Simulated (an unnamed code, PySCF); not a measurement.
Species: sulfur dioxide, SO₂, net charge 0, singlet state. SMILES: [O-][S+]=O
Structure (B3LYP-D3(BJ)/def2-TZVP (unnamed code) minimum search):
```xyz
3

S      0.0030    -0.0061     0.3657
O      0.0167     1.2445    -0.3451
O     -0.0228    -1.2322    -0.3863
```
Charge 0, spin multiplicity 1.

Wanted: enthalpy of formation at 298 K, in kcal/mol. Set-up: frozen cores in correlated levels; UHF or UKS for open shells; non-relativistic; spin-orbit terms left out; six Cartesian d functions in 6-31G* and its kin unless marked 5d; no dispersion term unless named. Ab initio and DFT rows: single points at B3LYP-D3(BJ) geometries (unnamed code), with unscaled harmonic terms from B3LYP/6-31G* (unnamed code) at its own minima, enthalpies of formation by atomisation with measured atoms. The Hartree-Fock reference of O=[S+][O-] is unstable towards a lower, spin-broken solution.

```tsv
species	coefficient	E at MP2/6-31G* (unnamed code), Eh	E at M06-2X/def2-TZVPD (PySCF), Eh	H(298 K) - E, kcal/mol
O=[S+][O-]	+1	-547.67895	-548.62913	6.79
O atom	-2	-74.88004	-75.06660	-
S atom	-1	-397.55338	-398.09479	-
```

The atoms take no thermal term, since their enthalpies of formation at 0 K are used: the result is the sum of coefficient times E, plus the molecule's thermal term, plus number times (enthalpy of formation minus H(298) - H(0)) over the atoms. Measured values of the atoms (G2/97 table in ASE), kcal/mol:

```
atom  number  enthalpy of formation of the gas at 0 K  H(298) - H(0) of the element's standard state
----  ------  ---------------------------------------  ---------------------------------------------
O          2                                    58.99                                           1.04
S          1                                    65.66                                           1.05
```

Measured values: CRC Handbook, as tabulated in the package chemicals; they hold spin-orbit and core effects, anharmonicity.  Value to compare with, the measured value: -70.9 kcal/mol. 1 Eh = 627.5095 kcal/mol.

### Question
Work the quantity out at each level, and compare with the measured value.

### Answer

- MP2/6-31G*: the sum of coefficient times E is -0.36549 Eh, or -229.35 kcal/mol; the thermal terms add 6.79; the atoms' measured terms add 180.51. Result: -42.0 kcal/mol. Its error against the measured value is 28.9 kcal/mol.
- M06-2X/def2-TZVPD: the sum of coefficient times E is -0.40114 Eh, or -251.72 kcal/mol; the thermal terms add 6.79; the atoms' measured terms add 180.51. Result: -64.4 kcal/mol. Its error against the measured value is 6.5 kcal/mol.
